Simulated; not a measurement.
The gradient vanishes at this geometry of [methane]+.

```xyz
5

C      0.0000    -0.0001    -0.0001
H     -0.6556    -0.6138    -0.6828
H      0.3121     1.0644     0.2057
H     -0.6392    -0.1194     0.9218
H      0.9826    -0.3311    -0.4446
```
Charge +1, spin multiplicity 2.

A frequency calculation with PBE/def2-TZVP, unrestricted follows. What does it show?

Minimum. Modes (cm⁻¹): 440, 441, 1014, 1245, 1407, 2637 (the lowest ones). No other multiplicity that converged ends lower. At this point <S²> = 0.75.
